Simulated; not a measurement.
# Molecular dynamics of C3H9NO

The input (input.yaml):

```yaml
crystal:
  periodic: [false, false, false]
  atoms:
    - { symbol: C, position_ang: [-1.86374, -0.079079, -1.280009] }
    - { symbol: C, position_ang: [-0.497291, -0.580778, -0.799431] }
    - { symbol: O, position_ang: [-0.044503, 0.321764, 0.272499] }
    - { symbol: C, position_ang: [1.306649, -0.048836, 0.81844] }
    - { symbol: "N", position_ang: [1.71485, 0.865753, 1.839165] }
    - { symbol: H, position_ang: [-2.251213, -0.72058, -2.090511] }
    - { symbol: H, position_ang: [-1.782071, 0.953154, -1.657608] }
    - { symbol: H, position_ang: [-2.589123, -0.084985, -0.45024] }
    - { symbol: H, position_ang: [0.238092, -0.58318, -1.633014] }
    - { symbol: H, position_ang: [-0.569961, -1.622493, -0.418604] }
    - { symbol: H, position_ang: [1.251201, -1.074165, 1.231357] }
    - { symbol: H, position_ang: [2.03636, -0.036451, -0.013715] }
    - { symbol: H, position_ang: [1.152938, 0.840012, 2.691646] }
    - { symbol: H, position_ang: [1.884713, 1.820665, 1.518926] }
magnetization:
  spin_polarized: true
basis:
  gaussian: { orbitals: "6-31G" }
hamiltonian:
  xc: blyp
md:
  timestep: 0.5
  n_steps: 266
  ensemble: nvt_langevin
  temperature: 400.0
  initial_velocities: maxwell_boltzmann
  seed: 680960
  friction: 0.02
```

Command:

```bash
$ dft run input.yaml --threads 2 --pin off --max-ram 3072MiB --backend cpu --events-out ev --progress --plain --runs-dir out
```

It starts from a relaxed structure.

Output, in part (one step line in 3, the closing report, with atoms numbered from 0):

```
md step     0: t =     0.00 fs  T =   371.4 K  F+E_penalty+E_count = -6789.59416212 eV  E_kin = 0.672152 eV  (27 SCF iters)
md step     3: t =     1.50 fs  T =   305.4 K  F+E_penalty+E_count = -6789.45586480 eV  E_kin = 0.552667 eV  (29 SCF iters)
md step     6: t =     3.00 fs  T =   210.7 K  F+E_penalty+E_count = -6789.28498115 eV  E_kin = 0.381287 eV  (25 SCF iters)
md step     9: t =     4.50 fs  T =   266.4 K  F+E_penalty+E_count = -6789.29913157 eV  E_kin = 0.482049 eV  (29 SCF iters)
md step    12: t =     6.00 fs  T =   259.8 K  F+E_penalty+E_count = -6789.33895928 eV  E_kin = 0.470198 eV  (29 SCF iters)
md step    15: t =     7.50 fs  T =   225.8 K  F+E_penalty+E_count = -6789.22644239 eV  E_kin = 0.408655 eV  (29 SCF iters)
md step    18: t =     9.00 fs  T =   192.3 K  F+E_penalty+E_count = -6789.15766289 eV  E_kin = 0.347983 eV  (24 SCF iters)
md step    21: t =    10.50 fs  T =   279.1 K  F+E_penalty+E_count = -6789.28923762 eV  E_kin = 0.505021 eV  (29 SCF iters)
md step    24: t =    12.00 fs  T =   291.1 K  F+E_penalty+E_count = -6789.32870057 eV  E_kin = 0.526816 eV  (29 SCF iters)
md step    27: t =    13.50 fs  T =   253.2 K  F+E_penalty+E_count = -6789.23413938 eV  E_kin = 0.458197 eV  (30 SCF iters)
md step    30: t =    15.00 fs  T =   305.4 K  F+E_penalty+E_count = -6789.26424142 eV  E_kin = 0.552590 eV  (29 SCF iters)
md step    33: t =    16.50 fs  T =   352.4 K  F+E_penalty+E_count = -6789.32341996 eV  E_kin = 0.637666 eV  (29 SCF iters)
md step    36: t =    18.00 fs  T =   337.9 K  F+E_penalty+E_count = -6789.27163010 eV  E_kin = 0.611493 eV  (29 SCF iters)
md step    39: t =    19.50 fs  T =   343.7 K  F+E_penalty+E_count = -6789.23238237 eV  E_kin = 0.621948 eV  (28 SCF iters)
md step    42: t =    21.00 fs  T =   347.1 K  F+E_penalty+E_count = -6789.23281960 eV  E_kin = 0.628054 eV  (28 SCF iters)
md step    45: t =    22.50 fs  T =   290.7 K  F+E_penalty+E_count = -6789.15747460 eV  E_kin = 0.526073 eV  (28 SCF iters)
md step    48: t =    24.00 fs  T =   206.9 K  F+E_penalty+E_count = -6789.03403428 eV  E_kin = 0.374354 eV  (29 SCF iters)
md step    51: t =    25.50 fs  T =   176.0 K  F+E_penalty+E_count = -6788.98031051 eV  E_kin = 0.318527 eV  (29 SCF iters)
md step    54: t =    27.00 fs  T =   184.9 K  F+E_penalty+E_count = -6789.02485859 eV  E_kin = 0.334558 eV  (28 SCF iters)
md step    57: t =    28.50 fs  T =   222.5 K  F+E_penalty+E_count = -6789.07320373 eV  E_kin = 0.402628 eV  (29 SCF iters)
md step    60: t =    30.00 fs  T =   232.8 K  F+E_penalty+E_count = -6789.10055143 eV  E_kin = 0.421328 eV  (29 SCF iters)
md step    63: t =    31.50 fs  T =   268.1 K  F+E_penalty+E_count = -6789.14840024 eV  E_kin = 0.485078 eV  (29 SCF iters)
md step    66: t =    33.00 fs  T =   308.4 K  F+E_penalty+E_count = -6789.18057553 eV  E_kin = 0.558110 eV  (29 SCF iters)
md step    69: t =    34.50 fs  T =   421.2 K  F+E_penalty+E_count = -6789.27725389 eV  E_kin = 0.762277 eV  (29 SCF iters)
md step    72: t =    36.00 fs  T =   434.5 K  F+E_penalty+E_count = -6789.25389254 eV  E_kin = 0.786241 eV  (30 SCF iters)
md step    75: t =    37.50 fs  T =   397.9 K  F+E_penalty+E_count = -6789.18381101 eV  E_kin = 0.720119 eV  (28 SCF iters)
md step    78: t =    39.00 fs  T =   375.2 K  F+E_penalty+E_count = -6789.13879635 eV  E_kin = 0.678966 eV  (30 SCF iters)
md step    81: t =    40.50 fs  T =   360.0 K  F+E_penalty+E_count = -6789.12036204 eV  E_kin = 0.651517 eV  (29 SCF iters)
md step    84: t =    42.00 fs  T =   355.4 K  F+E_penalty+E_count = -6789.12143964 eV  E_kin = 0.643075 eV  (29 SCF iters)
md step    87: t =    43.50 fs  T =   313.2 K  F+E_penalty+E_count = -6789.02936401 eV  E_kin = 0.566718 eV  (30 SCF iters)
md step    90: t =    45.00 fs  T =   344.9 K  F+E_penalty+E_count = -6789.05838781 eV  E_kin = 0.624157 eV  (29 SCF iters)
md step    93: t =    46.50 fs  T =   411.3 K  F+E_penalty+E_count = -6789.12800098 eV  E_kin = 0.744334 eV  (29 SCF iters)
md step    96: t =    48.00 fs  T =   307.9 K  F+E_penalty+E_count = -6789.02910387 eV  E_kin = 0.557156 eV  (30 SCF iters)
md step    99: t =    49.50 fs  T =   294.8 K  F+E_penalty+E_count = -6788.99193729 eV  E_kin = 0.533443 eV  (28 SCF iters)
md step   102: t =    51.00 fs  T =   392.5 K  F+E_penalty+E_count = -6789.10538321 eV  E_kin = 0.710360 eV  (29 SCF iters)
md step   105: t =    52.50 fs  T =   469.7 K  F+E_penalty+E_count = -6789.16947771 eV  E_kin = 0.849933 eV  (29 SCF iters)
md step   108: t =    54.00 fs  T =   451.8 K  F+E_penalty+E_count = -6789.08512186 eV  E_kin = 0.817670 eV  (29 SCF iters)
md step   111: t =    55.50 fs  T =   422.2 K  F+E_penalty+E_count = -6789.07990514 eV  E_kin = 0.763971 eV  (29 SCF iters)
md step   114: t =    57.00 fs  T =   406.0 K  F+E_penalty+E_count = -6789.08994647 eV  E_kin = 0.734705 eV  (29 SCF iters)
md step   117: t =    58.50 fs  T =   384.2 K  F+E_penalty+E_count = -6788.96637684 eV  E_kin = 0.695191 eV  (29 SCF iters)
md step   120: t =    60.00 fs  T =   324.9 K  F+E_penalty+E_count = -6788.86386864 eV  E_kin = 0.588001 eV  (29 SCF iters)
md step   123: t =    61.50 fs  T =   385.7 K  F+E_penalty+E_count = -6788.93324965 eV  E_kin = 0.697990 eV  (28 SCF iters)
md step   126: t =    63.00 fs  T =   431.9 K  F+E_penalty+E_count = -6789.02711926 eV  E_kin = 0.781593 eV  (29 SCF iters)
md step   129: t =    64.50 fs  T =   410.6 K  F+E_penalty+E_count = -6789.00127455 eV  E_kin = 0.743031 eV  (28 SCF iters)
md step   132: t =    66.00 fs  T =   434.5 K  F+E_penalty+E_count = -6788.97853150 eV  E_kin = 0.786213 eV  (29 SCF iters)
md step   135: t =    67.50 fs  T =   436.0 K  F+E_penalty+E_count = -6789.02580275 eV  E_kin = 0.789088 eV  (29 SCF iters)
md step   138: t =    69.00 fs  T =   445.2 K  F+E_penalty+E_count = -6789.02626136 eV  E_kin = 0.805663 eV  (29 SCF iters)
md step   141: t =    70.50 fs  T =   447.0 K  F+E_penalty+E_count = -6788.93879613 eV  E_kin = 0.808925 eV  (30 SCF iters)
md step   144: t =    72.00 fs  T =   498.7 K  F+E_penalty+E_count = -6788.97425704 eV  E_kin = 0.902423 eV  (30 SCF iters)
md step   147: t =    73.50 fs  T =   556.0 K  F+E_penalty+E_count = -6789.08361509 eV  E_kin = 1.006153 eV  (29 SCF iters)
md step   150: t =    75.00 fs  T =   553.3 K  F+E_penalty+E_count = -6789.10507686 eV  E_kin = 1.001359 eV  (29 SCF iters)
md step   153: t =    76.50 fs  T =   527.7 K  F+E_penalty+E_count = -6789.06914379 eV  E_kin = 0.954995 eV  (29 SCF iters)
md step   156: t =    78.00 fs  T =   492.9 K  F+E_penalty+E_count = -6789.04606939 eV  E_kin = 0.891903 eV  (29 SCF iters)
md step   159: t =    79.50 fs  T =   507.1 K  F+E_penalty+E_count = -6789.07571117 eV  E_kin = 0.917583 eV  (29 SCF iters)
md step   162: t =    81.00 fs  T =   509.7 K  F+E_penalty+E_count = -6789.01725523 eV  E_kin = 0.922409 eV  (30 SCF iters)
md step   165: t =    82.50 fs  T =   480.5 K  F+E_penalty+E_count = -6788.96847049 eV  E_kin = 0.869452 eV  (30 SCF iters)
md step   168: t =    84.00 fs  T =   469.4 K  F+E_penalty+E_count = -6788.93553495 eV  E_kin = 0.849513 eV  (30 SCF iters)
md step   171: t =    85.50 fs  T =   438.9 K  F+E_penalty+E_count = -6788.92228521 eV  E_kin = 0.794333 eV  (30 SCF iters)
md step   174: t =    87.00 fs  T =   403.1 K  F+E_penalty+E_count = -6788.91959787 eV  E_kin = 0.729523 eV  (29 SCF iters)
md step   177: t =    88.50 fs  T =   405.4 K  F+E_penalty+E_count = -6788.87181475 eV  E_kin = 0.733707 eV  (30 SCF iters)
md step   180: t =    90.00 fs  T =   426.6 K  F+E_penalty+E_count = -6788.90469107 eV  E_kin = 0.771916 eV  (29 SCF iters)
md step   183: t =    91.50 fs  T =   480.2 K  F+E_penalty+E_count = -6788.99511583 eV  E_kin = 0.868924 eV  (30 SCF iters)
md step   186: t =    93.00 fs  T =   459.0 K  F+E_penalty+E_count = -6788.99538487 eV  E_kin = 0.830651 eV  (29 SCF iters)
md step   189: t =    94.50 fs  T =   445.2 K  F+E_penalty+E_count = -6789.00635734 eV  E_kin = 0.805567 eV  (29 SCF iters)
md step   192: t =    96.00 fs  T =   428.5 K  F+E_penalty+E_count = -6789.03056015 eV  E_kin = 0.775506 eV  (28 SCF iters)
md step   195: t =    97.50 fs  T =   450.1 K  F+E_penalty+E_count = -6789.05598887 eV  E_kin = 0.814578 eV  (29 SCF iters)
md step   198: t =    99.00 fs  T =   444.6 K  F+E_penalty+E_count = -6789.06453573 eV  E_kin = 0.804651 eV  (30 SCF iters)
md step   201: t =   100.50 fs  T =   409.0 K  F+E_penalty+E_count = -6789.00883223 eV  E_kin = 0.740160 eV  (28 SCF iters)
md step   204: t =   102.00 fs  T =   367.4 K  F+E_penalty+E_count = -6788.94408448 eV  E_kin = 0.664916 eV  (30 SCF iters)
md step   207: t =   103.50 fs  T =   355.0 K  F+E_penalty+E_count = -6788.86766389 eV  E_kin = 0.642358 eV  (29 SCF iters)
md step   210: t =   105.00 fs  T =   311.1 K  F+E_penalty+E_count = -6788.78002282 eV  E_kin = 0.562994 eV  (29 SCF iters)
md step   213: t =   106.50 fs  T =   296.3 K  F+E_penalty+E_count = -6788.73238352 eV  E_kin = 0.536162 eV  (29 SCF iters)
md step   216: t =   108.00 fs  T =   396.4 K  F+E_penalty+E_count = -6788.79475946 eV  E_kin = 0.717271 eV  (29 SCF iters)
md step   219: t =   109.50 fs  T =   416.7 K  F+E_penalty+E_count = -6788.87349938 eV  E_kin = 0.754084 eV  (26 SCF iters)
md step   222: t =   111.00 fs  T =   393.2 K  F+E_penalty+E_count = -6788.86622824 eV  E_kin = 0.711615 eV  (30 SCF iters)
md step   225: t =   112.50 fs  T =   397.2 K  F+E_penalty+E_count = -6788.89631174 eV  E_kin = 0.718761 eV  (29 SCF iters)
md step   228: t =   114.00 fs  T =   446.6 K  F+E_penalty+E_count = -6788.97466706 eV  E_kin = 0.808270 eV  (30 SCF iters)
md step   231: t =   115.50 fs  T =   470.3 K  F+E_penalty+E_count = -6789.06454996 eV  E_kin = 0.851106 eV  (29 SCF iters)
md step   234: t =   117.00 fs  T =   506.9 K  F+E_penalty+E_count = -6789.11334957 eV  E_kin = 0.917357 eV  (29 SCF iters)
md step   237: t =   118.50 fs  T =   503.8 K  F+E_penalty+E_count = -6789.13455028 eV  E_kin = 0.911761 eV  (29 SCF iters)
md step   240: t =   120.00 fs  T =   459.6 K  F+E_penalty+E_count = -6789.09382153 eV  E_kin = 0.831680 eV  (29 SCF iters)
md step   243: t =   121.50 fs  T =   422.3 K  F+E_penalty+E_count = -6789.03566438 eV  E_kin = 0.764190 eV  (29 SCF iters)
md step   246: t =   123.00 fs  T =   371.4 K  F+E_penalty+E_count = -6788.97446659 eV  E_kin = 0.672087 eV  (30 SCF iters)
md step   249: t =   124.50 fs  T =   330.3 K  F+E_penalty+E_count = -6788.90282173 eV  E_kin = 0.597645 eV  (30 SCF iters)
md step   252: t =   126.00 fs  T =   380.3 K  F+E_penalty+E_count = -6788.88814040 eV  E_kin = 0.688137 eV  (30 SCF iters)
md step   255: t =   127.50 fs  T =   363.4 K  F+E_penalty+E_count = -6788.87161590 eV  E_kin = 0.657587 eV  (30 SCF iters)
md step   258: t =   129.00 fs  T =   370.2 K  F+E_penalty+E_count = -6788.84002212 eV  E_kin = 0.669930 eV  (30 SCF iters)
md step   261: t =   130.50 fs  T =   336.5 K  F+E_penalty+E_count = -6788.79494026 eV  E_kin = 0.608954 eV  (30 SCF iters)
md step   264: t =   132.00 fs  T =   322.4 K  F+E_penalty+E_count = -6788.74133930 eV  E_kin = 0.583457 eV  (30 SCF iters)
md step   266: t =   133.00 fs  T =   267.7 K  F+E_penalty+E_count = -6788.71747590 eV  E_kin = 0.484406 eV  (29 SCF iters)
Total energy: -6788.71776585 eV, -249.4807763367 hartree
Atom 0 at    -2.194142    -0.941812    -1.150910 Å, force     0.462633     0.494683     3.060266 eV/Å
Atom 1 at    -0.751704    -0.861764    -0.657227 Å, force     0.779991    -0.592251     0.979033 eV/Å
Atom 2 at    -0.325802     0.314619     0.200766 Å, force     0.146637    -0.105300    -0.335730 eV/Å
Atom 3 at     0.900519    -0.089205     1.011682 Å, force     0.061220     0.565083     1.734243 eV/Å
Atom 4 at     1.664872     1.085917     1.697656 Å, force    -1.689015    -1.279499    -1.703527 eV/Å
Atom 5 at    -2.346288    -1.914298    -1.561441 Å, force    -0.214474    -0.737241    -1.206046 eV/Å
Atom 6 at    -2.510853    -0.079005    -1.673270 Å, force    -0.256119     0.850134    -1.536292 eV/Å
Atom 7 at    -2.824948    -0.928333    -0.257944 Å, force    -0.430226    -0.045846     0.458574 eV/Å
Atom 8 at    -0.095972    -1.008391    -1.489523 Å, force     1.030924     0.606408    -1.227187 eV/Å
Atom 9 at    -0.482173    -1.741176    -0.050961 Å, force    -0.608177    -0.434759     0.302204 eV/Å
Atom 10 at     0.530380    -0.699260     1.910282 Å, force     0.439171     0.321526    -1.040867 eV/Å
Atom 11 at     1.586741    -0.698864     0.402669 Å, force     0.039541     0.228185    -0.123939 eV/Å
Atom 12 at     1.010824     1.348740     2.438067 Å, force     0.046846     0.511361     0.538782 eV/Å
Atom 13 at     1.723989     1.896641     1.043713 Å, force     0.191047    -0.382484     0.100487 eV/Å
Dipole moment:    -0.192415    -0.181461    -0.102859 e Å
```

The run went to its last step. A run of 0.13 ps of so small a system gives no equilibrium averages. Limits of this set-up: no polarisation functions.

The same pairs are bonded in the first frame and the last. Pairs count as bonded within 1.25 times the sum of covalent radii (0.12 Å more for H–H).

Last frame:

```xyz
14
Properties=species:S:1:pos:R:3
C -2.194 -0.942 -1.151
C -0.752 -0.862 -0.657
O -0.326 0.315 0.201
C 0.900 -0.089 1.012
N 1.665 1.086 1.698
H -2.346 -1.914 -1.561
H -2.511 -0.079 -1.673
H -2.825 -0.928 -0.258
H -0.096 -1.008 -1.490
H -0.482 -1.741 -0.051
H 0.530 -0.699 1.910
H 1.587 -0.699 0.403
H 1.011 1.349 2.438
H 1.724 1.897 1.044
```

Time of the run: 17 min on 2 threads of Arm Neoverse N1, on a shared host, peak memory 0.15 GiB.
